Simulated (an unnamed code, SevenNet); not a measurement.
For 1T (CdI2-type) TaSe2 (undistorted form, which takes a superstructure on cooling), the machine-learned potential SevenNet-0 (trained on PBE and PBE+U data) gives:

```
Item                 Result
------------------  -------
lattice constant a  3.490 Å
c axis length       6.654 Å
```

**Question.** What does HSE06 (unnamed code, plane waves, PAW) give for the same quantities?

**Answer.** 
- lattice constant a: 3.478 Å (shrinks by 0.3 %)
- lattice parameter c: 6.797 Å (goes up by 2.1 %)

Changes are worked out from the printed values.

Unless a cell is named, each level is at its own relaxed cell (SevenNet-0 23.40, HSE06 23.74 Å³/atom).

Levels without +SOC leave out spin–orbit coupling, which shifts energies and cells of such heavy elements.

Caveats: the cell comes from a level without a dispersion term, which matters for the spacing of layers, chains or molecules (HSE06); the relaxation could not lower the start's symmetry, so the cell can be a saddle point above a distorted one (SevenNet-0, HSE06). The unnamed code's density-functional and Hartree–Fock values are scalar-relativistic unless marked +SOC, with PAW data made under PBE.
